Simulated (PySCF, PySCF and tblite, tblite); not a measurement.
# C₄H₁₁S+: a path driven as pyramidal inversion, and NMR exchange

Aim: the barrier and rate of pyramidal inversion in C₄H₁₁S+ (`CC[S+](C)C`), and what it does to NMR lines.

Programs: PySCF 2.14.0 with density-fitted response routines of our own, and tblite 0.8.0. All values are computed, except where a source is named. Atoms count from 0 throughout.

## Step 1: The molecule as given

16 atoms, charge 1, multiplicity 1; geometry from: force field or distance geometry start.

Bonds of the start (Å): C0–C1 1.51, C0–H5 1.09, C0–H6 1.10, C0–H7 1.09, C1–H8 1.08, C1–H9 1.10, C1–S2 1.84, C3–H10 1.08, C3–H11 1.09, C3–H12 1.10, C4–H13 1.09, C4–H14 1.10, C4–H15 1.09, S2–C3 1.81, S2–C4 1.81.

## Step 2: GFN2-xTB relaxation, start minimum

Job settings and geometry (Å):

```
{"job": {"xc": "GFN2-xTB", "basis": "xTB", "kind": "relax"}, "charge": 1, "multiplicity": 1}
C     -2.030200     0.347800     0.664500
C     -0.976800    -0.469900    -0.038300
S      0.663200    -0.235300     0.755400
C      1.577400    -1.288600    -0.391800
C      1.070100     1.326900    -0.056500
H     -2.103900     0.106500     1.728900
H     -1.839500     1.426400     0.572900
H     -3.011900     0.157800     0.222300
H     -0.917800    -0.230100    -1.092100
H     -1.224500    -1.538100     0.066900
H      1.339500    -1.066900    -1.426700
H      2.643700    -1.153500    -0.208900
H      1.317300    -2.336600    -0.164900
H      0.483300     2.131800     0.376800
H      0.874600     1.290900    -1.136300
H      2.128000     1.539800     0.116500
```

Run with:

```console
$ OMP_NUM_THREADS=1 python ens_run.py task.json out
```

One launch serves the whole session.

Standard output:

```text
step      E/eV     max force
  0    -461.88270    0.941
  1    -461.91863    0.593
  2    -461.93016    0.285
  3    -461.93575    0.146
  4    -461.93805    0.127
  5    -461.94061    0.144
  6    -461.94306    0.144
  7    -461.94596    0.154
  8    -461.94906    0.149
  9    -461.95195    0.146
 10    -461.95382    0.113
 11    -461.95477    0.061
 12    -461.95538    0.057
 13    -461.95597    0.061
 14    -461.95648    0.059
 15    -461.95678    0.043
 16    -461.95694    0.040
 17    -461.95706    0.033
 18    -461.95717    0.034
 19    -461.95725    0.031
 20    -461.95730    0.022
 21    -461.95735    0.019
 22    -461.95740    0.024
 23    -461.95748    0.034
 24    -461.95757    0.040
 25    -461.95767    0.034
 26    -461.95776    0.027
 27    -461.95784    0.027
 28    -461.95790    0.025
 29    -461.95795    0.021
 30    -461.95798    0.014
 31    -461.95801    0.016
 32    -461.95806    0.027
 33    -461.95812    0.034
 34    -461.95818    0.028
 35    -461.95822    0.021
 36    -461.95826    0.017
 37    -461.95830    0.022
 38    -461.95836    0.030
 39    -461.95842    0.024
 40    -461.95845    0.019
 41    -461.95847    0.017
 42    -461.95849    0.015
 43    -461.95852    0.016
 44    -461.95854    0.012
 45    -461.95855    0.009
 46    -461.95856    0.008
 47    -461.95856    0.007
 48    -461.95857    0.009
 49    -461.95858    0.010
 50    -461.95859    0.010
 51    -461.95860    0.009
 52    -461.95861    0.009
 53    -461.95862    0.013
 54    -461.95865    0.016
 55    -461.95867    0.015
 56    -461.95870    0.012
 57    -461.95872    0.013
 58    -461.95874    0.012
 59    -461.95876    0.015
 60    -461.95878    0.013
 61    -461.95880    0.009
 62    -461.95880    0.008
 63    -461.95881    0.007
 64    -461.95882    0.007
 65    -461.95883    0.005
 66    -461.95883    0.005
 67    -461.95884    0.007
 68    -461.95885    0.010
 69    -461.95887    0.013
 70    -461.95889    0.016
 71    -461.95893    0.015
 72    -461.95896    0.011
 73    -461.95900    0.013
 74    -461.95904    0.013
 75    -461.95907    0.010
 76    -461.95909    0.008
 77    -461.95910    0.007
 78    -461.95911    0.007
 79    -461.95912    0.007
 80    -461.95912    0.006
 81    -461.95913    0.005
 82    -461.95913    0.005
 83    -461.95914    0.005
 84    -461.95914    0.005
 85    -461.95915    0.006
 86    -461.95916    0.008
 87    -461.95917    0.010
 88    -461.95918    0.013
 89    -461.95920    0.011
 90    -461.95921    0.008
 91    -461.95922    0.004
 92    -461.95922    0.003
```

Gain 0.077 eV; displacement 0.09 Å root mean square.

## Step 3: Relaxed scan, inversion

Job settings and geometry (Å):

```
{"job": {"xc": "GFN2-xTB", "basis": "xTB", "coordinate": [["t", [4, 1, 3, 2], 0.3333333333333333], ["t", [1, 3, 4, 2], 0.3333333333333333], ["t", [3, 4, 1, 2], 0.3333333333333333]], "kind": "drive"}, "charge": 1, "multiplicity": 1}
C     -2.045835     0.385416     0.646018
C     -1.027873    -0.508210    -0.033286
S      0.649238    -0.254223     0.670758
C      1.613482    -1.324781    -0.424950
C      1.072744     1.361436    -0.024303
H     -2.040256     0.237892     1.722887
H     -1.870549     1.435865     0.430626
H     -3.038174     0.133638     0.279534
H     -0.979704    -0.325353    -1.106054
H     -1.260340    -1.557683     0.147441
H      1.396976    -1.107356    -1.466469
H      2.667915    -1.161797    -0.219137
H      1.366968    -2.358532    -0.198242
H      0.496421     2.120621     0.496641
H      0.862425     1.390930    -1.089104
H      2.128964     1.541081     0.156228
```

Standard output:

```text
point  coordinate     E/eV
  0     38.800     -461.82490
  1     29.100     -461.44621
  2     17.900     -460.91195
  3      2.900     -460.31721
  4    -17.700     -460.76687
  5    -29.100     -461.38346
  6    -38.600     -461.83816
  7    -45.600     -461.94476
```

The highest point is number 3, 34.8 kcal/mol above the first.

## Step 4: Nudged elastic band, leg 1

Changed since step 3:

```diff
@@ -1,2 +1,2 @@
-{"job": {"xc": "GFN2-xTB", "basis": "xTB", "coordinate": [["t", [4, 1, 3, 2], 0.3333333333333333], ["t", [1, 3, 4, 2], 0.3333333333333333], ["t", [3, 4, 1, 2], 0.3333333333333333]], "kind": "drive"}, "charge": 1, "multiplicity": 1}
+{"job": {"xc": "GFN2-xTB", "basis": "xTB", "kind": "neb"}, "charge": 1, "multiplicity": 1}
 C     -2.045835     0.385416     0.646018
```

Standard output:

```text
image   E - E0 / eV
  0       0.0000
  1       5.3220
  2      10.2713
  3       2.2285
  4       0.4327
  5       0.0423
  6       0.0110
```

The run did not converge, so its numbers are no properties of the molecule.

## Step 5: Saddle search, leg 1

Job settings and geometry (Å):

```
{"job": {"xc": "GFN2-xTB", "basis": "xTB", "kind": "saddle"}, "charge": 1, "multiplicity": 1}
C     -2.059979     0.393656     0.691128
C     -1.321696    -0.562052    -0.196119
S      0.527068    -0.157995    -0.188550
C      1.773819    -1.472357    -0.474797
C      1.134474     1.565466    -0.034871
H     -1.722590     0.336477     1.722862
H     -1.988378     1.418535     0.334522
H     -3.112484     0.111800     0.660970
H     -1.660262    -0.525017    -1.230950
H     -1.319184    -1.583099     0.180271
H      1.957316    -1.623138    -1.536029
H      2.673743    -1.147708     0.037561
H      1.370046    -2.368699    -0.014445
H      0.476801     2.051422     0.678340
H      1.130779     2.077793    -0.993867
H      2.140527     1.484915     0.363975
```

Standard output:

```text
step      E/eV     max force
  0    -460.31721   1.3535
  1    -460.27620   0.4891
  2    -460.27311   0.1338
  3    -460.27512   0.2159
  4    -460.27590   0.2245
  5    -460.28113   0.1863
  6    -460.28622   0.0638
  7    -460.28893   0.0912
  8    -460.29145   0.1203
  9    -460.29036   0.3100
 10    -460.29268   0.0173
 11    -460.29372   0.0374
 12    -460.29327   0.0201
 13    -460.29383   0.0112
 14    -460.29470   0.0136
 15    -460.29533   0.0179
 16    -460.29614   0.0156
 17    -460.29713   0.0370
 18    -460.29657   0.0093
 19    -460.29711   0.0136
 20    -460.29765   0.0162
 21    -460.29827   0.0108
 22    -460.29904   0.0237
 23    -460.29996   0.0210
 24    -460.30107   0.0355
 25    -460.30195   0.0637
 26    -460.30301   0.0366
 27    -460.30419   0.0428
 28    -460.30522   0.0762
 29    -460.30548   0.1043
 30    -460.30627   0.1474
 31    -460.30788   0.0446
 32    -460.30853   0.0465
 33    -460.30908   0.0559
 34    -460.30875   0.1040
 35    -460.30943   0.0416
 36    -460.31004   0.0482
 37    -460.31032   0.0861
 38    -460.31060   0.0258
 39    -460.31004   0.1780
 40    -460.31089   0.0087
 41    -460.31131   0.0207
 42    -460.31150   0.0705
 43    -460.31146   0.0128
 44    -460.31166   0.0207
 45    -460.31185   0.0248
 46    -460.31205   0.0145
 47    -460.31226   0.0283
 48    -460.31244   0.0361
 49    -460.31260   0.0404
 50    -460.31271   0.0353
 51    -460.31299   0.0258
 52    -460.31311   0.0340
 53    -460.31316   0.0079
 54    -460.31318   0.0079
 55    -460.31323   0.0187
 56    -460.31329   0.0078
 57    -460.31330   0.0073
 58    -460.31331   0.0085
 59    -460.31327   0.0274
 60    -460.31331   0.0072
 61    -460.31331   0.0014
lowest wavenumbers (cm-1): -537.6 34.1 53.8 65.0 143.9 168.3
```

Point group Cs; 1 imaginary mode, 538i cm⁻¹, carried by S2, C4, C3. It was not shown to link both ends.

## Step 6: DFT refinement, start: B3LYP-D3(BJ)/def2-SVP

Job settings and geometry (Å):

```
{"job": {"xc": "B3LYP", "basis": "def2-SVP", "kind": "refine"}, "charge": 1, "multiplicity": 1}
C     -2.045835     0.385416     0.646018
C     -1.027873    -0.508210    -0.033286
S      0.649238    -0.254223     0.670758
C      1.613482    -1.324781    -0.424950
C      1.072744     1.361436    -0.024303
H     -2.040256     0.237892     1.722887
H     -1.870549     1.435865     0.430626
H     -3.038174     0.133638     0.279534
H     -0.979704    -0.325353    -1.106054
H     -1.260340    -1.557683     0.147441
H      1.396976    -1.107356    -1.466469
H      2.667915    -1.161797    -0.219137
H      1.366968    -2.358532    -0.198242
H      0.496421     2.120621     0.496641
H      0.862425     1.390930    -1.089104
H      2.128964     1.541081     0.156228
```

Standard output:

```text
step      E/eV     max force
  0    -15150.79999   0.5581
  1    -15150.85966   0.2684
  2    -15150.86117   0.0390
  3    -15150.86137   0.0373
  4    -15150.86145   0.0068
```

Run time: 40 s. Hardware: 1 thread of AMD EPYC 7B13, shared host; peak memory 0.59 GiB.

The energy fell by 0.061 eV, and the atoms moved 0.04 Å (root mean square).

**DFT refinement, saddle of leg 1: B3LYP-D3(BJ)/def2-SVP**

Job settings and geometry (Å):

```
{"job": {"xc": "B3LYP", "basis": "def2-SVP", "kind": "refine"}, "charge": 1, "multiplicity": 1}
C     -1.983302    -0.070413     1.035051
C     -1.394175    -0.209798    -0.334210
S      0.483397     0.005650    -0.328499
C      1.627182    -1.406730    -0.107019
C      1.279267     1.637223    -0.566555
H     -1.604209    -0.825856     1.718179
H     -1.803227     0.915509     1.455289
H     -3.061139    -0.206844     0.947301
H     -1.724465     0.557428    -1.031440
H     -1.523611    -1.200031    -0.766116
H      2.228372    -1.510683    -1.005299
H      2.240205    -1.218555     0.769224
H      1.002193    -2.281337     0.042125
H      0.472073     2.356997    -0.656938
H      1.871442     1.605214    -1.476204
H      1.889996     1.852226     0.305113
```

Standard output:

```text
step      E/eV     max force
  0    -15149.63323   0.7140
  1    -15149.68750   0.1513
  2    -15149.68929   0.0603
  3    -15149.68908   0.0873
  4    -15149.68935   0.0785
  5    -15149.68628   0.2939
  6    -15149.68952   0.0253
  7    -15149.68953   0.0123
```

Run time: 61 s. Hardware: 1 thread of AMD EPYC 7B13, shared host; peak memory 0.6 GiB.

Gain 0.056 eV; displacement 0.05 Å root mean square.

## Step 7: DFT refinement, end: B3LYP-D3(BJ)/def2-SVP

Job settings and geometry (Å):

```
{"job": {"xc": "B3LYP", "basis": "def2-SVP", "kind": "refine"}, "charge": 1, "multiplicity": 1}
C     -1.599972    -0.053721     0.701626
C     -1.157160    -0.299394    -0.722874
S      0.630820    -0.066529    -1.078987
C      1.407583    -1.220587     0.078176
C      0.995820     1.504774    -0.259279
H     -1.100290    -0.709997     1.409064
H     -1.460894     0.981139     1.001815
H     -2.665118    -0.267345     0.762066
H     -1.663301     0.375249    -1.413784
H     -1.365475    -1.323938    -1.031761
H      1.109636    -2.229061    -0.194858
H      2.484407    -1.128430    -0.034340
H      1.121797    -1.003841     1.102132
H      0.808742     1.443290     0.807726
H      0.381602     2.277995    -0.712380
H      2.042232     1.735042    -0.441016
```

Standard output:

```text
step      E/eV     max force
  0    -15150.79571   0.4520
  1    -15150.84654   0.1611
  2    -15150.85095   0.1819
  3    -15150.84998   0.1717
  4    -15150.85130   0.1352
  5    -15150.85208   0.0982
  6    -15150.85059   0.2192
  7    -15150.85265   0.0425
  8    -15150.85298   0.0036
```

Wall time 72 s (1 thread of AMD EPYC 7B13, shared host); peak memory 0.59 GiB.

Gain 0.057 eV; displacement 0.08 Å root mean square.

## Step 8: Shieldings, start: PBE/pcSseg-1

Job settings and geometry (Å):

```
{"job": {"kind": "nmr", "xc": "PBE", "basis": "pcSseg-1", "pop": false}, "charge": 1, "multiplicity": 1}
C     -2.061861     0.391566     0.660539
C     -1.052527    -0.508594    -0.034896
S      0.650967    -0.247904     0.610076
C      1.632721    -1.347935    -0.445361
C      1.086904     1.391443    -0.030938
H     -2.055194     0.249117     1.751059
H     -1.899587     1.455288     0.433951
H     -3.065782     0.129267     0.293869
H     -1.009599    -0.356236    -1.124370
H     -1.241458    -1.574142     0.167906
H      1.434512    -1.137382    -1.505079
H      2.689824    -1.180696    -0.197931
H      1.353178    -2.378232    -0.186523
H      0.480531     2.128369     0.511655
H      0.900617     1.439843    -1.112624
H      2.149154     1.555171     0.197257
```

Standard output:

```text
coarse grid: 12792 points
cycle   1  E = -556.4249922573  dE =  3.494e-01  |g| = 5.348e-01  |ddm| = 3.339e+00
cycle   2  E = -556.3139278519  dE =  1.111e-01  |g| = 8.424e-01  |ddm| = 1.158e+00
cycle   3  E = -556.4958688046  dE = -1.819e-01  |g| = 6.197e-02  |ddm| = 7.583e-01
cycle   4  E = -556.4967225653  dE = -8.538e-04  |g| = 2.454e-02  |ddm| = 9.287e-02
cycle   5  E = -556.4968597416  dE = -1.372e-04  |g| = 9.210e-03  |ddm| = 2.664e-02
cycle   6  E = -556.4968798794  dE = -2.014e-05  |g| = 2.405e-03  |ddm| = 9.391e-03
cycle   7  E = -556.4968813641  dE = -1.485e-06  |g| = 6.096e-04  |ddm| = 2.699e-03
final grid: 115672 points
cycle   8  E = -556.5401430209  dE = -1.329e-05  |g| = 1.566e-02  |ddm| = 3.597e-02
cycle   9  E = -556.5400408643  dE =  1.022e-04  |g| = 2.553e-02  |ddm| = 2.977e-02
cycle  10  E = -556.5402034751  dE = -1.626e-04  |g| = 1.665e-03  |ddm| = 1.948e-02
cycle  11  E = -556.5402042381  dE = -7.630e-07  |g| = 2.462e-04  |ddm| = 1.892e-03
cycle  12  E = -556.5402042512  dE = -1.306e-08  |g| = 1.015e-04  |ddm| = 2.950e-04
cycle  13  E = -556.5402042538  dE = -2.621e-09  |g| = 2.924e-05  |ddm| = 1.201e-04
cycle  14  E = -556.5402042540  dE = -2.101e-10  |g| = 6.217e-06  |ddm| = 3.171e-05
converged SCF energy = -556.5402042540

GIAO shielding tensors (ppm)
atom      isotropic    diamagn.    paramagn.     s11        s22        s33       span
  0 C      168.719     246.999     -78.280    157.211    166.393    182.553     25.342
  1 C      126.813     256.755    -129.942     92.012    124.468    163.958     71.946
  2 S      394.659    1059.635    -664.976    300.942    412.969    470.066    169.124
  3 C      147.374     253.918    -106.544    129.249    131.118    181.753     52.504
  4 C      150.517     254.894    -104.378    129.113    139.714    182.722     53.609
  5 H       29.621      28.437       1.184     25.097     27.516     36.249     11.151
  6 H       29.716      29.688       0.028     24.768     29.236     35.144     10.376
  7 H       28.989      26.445       2.544     24.255     25.762     36.949     12.693
  8 H       28.381      33.171      -4.789     23.715     28.516     32.913      9.198
  9 H       27.832      31.689      -3.857     22.622     27.449     33.424     10.802
 10 H       28.689      30.487      -1.798     24.613     26.692     34.761     10.148
 11 H       28.275      28.352      -0.078     23.634     25.270     35.921     12.287
 12 H       28.267      29.068      -0.802     23.650     25.399     35.751     12.101
 13 H       28.090      30.197      -2.106     23.035     26.256     34.980     11.945
 14 H       28.961      31.192      -2.231     25.155     26.487     35.242     10.088
 15 H       28.310      28.964      -0.654     23.791     25.371     35.769     11.978
```

It took 20 s on 1 thread of AMD EPYC 7B13, shared host; peak memory 0.58 GiB.

Key values: HOMO -12.76 eV, LUMO -5.66 eV.

## Step 9: Shieldings, saddle of leg 1: PBE/pcSseg-1

Job settings and geometry (Å):

```
{"job": {"kind": "nmr", "xc": "PBE", "basis": "pcSseg-1", "pop": false}, "charge": 1, "multiplicity": 1}
C     -1.968127    -0.060487     1.045625
C     -1.327991    -0.203656    -0.317970
S      0.511213     0.007765    -0.318162
C      1.610482    -1.419075    -0.114328
C      1.256198     1.641295    -0.565044
H     -1.601337    -0.818358     1.752438
H     -1.803469     0.938676     1.473503
H     -3.054700    -0.204316     0.925003
H     -1.660186     0.545558    -1.052226
H     -1.458205    -1.196498    -0.773946
H      2.216700    -1.542362    -1.020551
H      2.224831    -1.276376     0.783691
H      0.941812    -2.281071     0.017712
H      0.406838     2.331879    -0.664216
H      1.850348     1.633647    -1.487637
H      1.855594     1.903378     0.316108
```

Standard output:

```text
coarse grid: 12792 points
cycle   1  E = -556.4055469515  dE =  3.496e-01  |g| = 4.474e-01  |ddm| = 3.331e+00
cycle   2  E = -556.3417403969  dE =  6.381e-02  |g| = 6.641e-01  |ddm| = 9.572e-01
cycle   3  E = -556.4554554178  dE = -1.137e-01  |g| = 4.429e-02  |ddm| = 6.102e-01
cycle   4  E = -556.4558513356  dE = -3.959e-04  |g| = 1.525e-02  |ddm| = 6.205e-02
cycle   5  E = -556.4559047437  dE = -5.341e-05  |g| = 5.056e-03  |ddm| = 2.206e-02
cycle   6  E = -556.4559111190  dE = -6.375e-06  |g| = 1.680e-03  |ddm| = 6.446e-03
final grid: 115672 points
cycle   7  E = -556.4998589805  dE = -1.096e-05  |g| = 1.520e-02  |ddm| = 2.926e-02
cycle   8  E = -556.4997826342  dE =  7.635e-05  |g| = 2.329e-02  |ddm| = 2.751e-02
cycle   9  E = -556.4999158044  dE = -1.332e-04  |g| = 1.115e-03  |ddm| = 1.732e-02
cycle  10  E = -556.4999161342  dE = -3.298e-07  |g| = 1.765e-04  |ddm| = 1.348e-03
cycle  11  E = -556.4999161406  dE = -6.360e-09  |g| = 8.015e-05  |ddm| = 2.116e-04
cycle  12  E = -556.4999161422  dE = -1.614e-09  |g| = 1.923e-05  |ddm| = 9.595e-05
cycle  13  E = -556.4999161423  dE = -9.845e-11  |g| = 2.220e-06  |ddm| = 2.184e-05
converged SCF energy = -556.4999161423

GIAO shielding tensors (ppm)
atom      isotropic    diamagn.    paramagn.     s11        s22        s33       span
  0 C      158.854     247.461     -88.607    137.237    159.614    179.712     42.474
  1 C      115.749     253.716    -137.967     84.657     95.053    167.537     82.880
  2 S      521.798    1063.423    -541.625    210.090    631.435    723.870    513.780
  3 C      148.517     251.817    -103.301    118.157    140.938    186.455     68.299
  4 C      148.752     251.842    -103.090    118.663    141.144    186.450     67.787
  5 H       29.263      29.492      -0.228     25.374     28.323     34.093      8.720
  6 H       29.266      29.499      -0.233     25.372     28.342     34.085      8.713
  7 H       29.225      26.238       2.988     24.519     25.793     37.364     12.845
  8 H       27.099      31.066      -3.967     21.308     27.168     32.821     11.513
  9 H       27.136      31.085      -3.949     21.367     27.187     32.856     11.489
 10 H       27.480      28.247      -0.767     22.117     25.245     35.076     12.959
 11 H       27.538      29.006      -1.468     22.208     25.390     35.018     12.810
 12 H       28.247      29.940      -1.693     23.551     25.956     35.233     11.682
 13 H       28.245      29.956      -1.712     23.535     25.965     35.234     11.698
 14 H       27.483      28.254      -0.770     22.118     25.250     35.082     12.964
 15 H       27.544      29.012      -1.468     22.214     25.394     35.025     12.811
```

Wall time 19 s (1 thread of AMD EPYC 7B13, shared host); peak memory 0.59 GiB.

Key values: HOMO -11.02 eV, LUMO -6.76 eV.

(Part 1 of 2 ends here.)
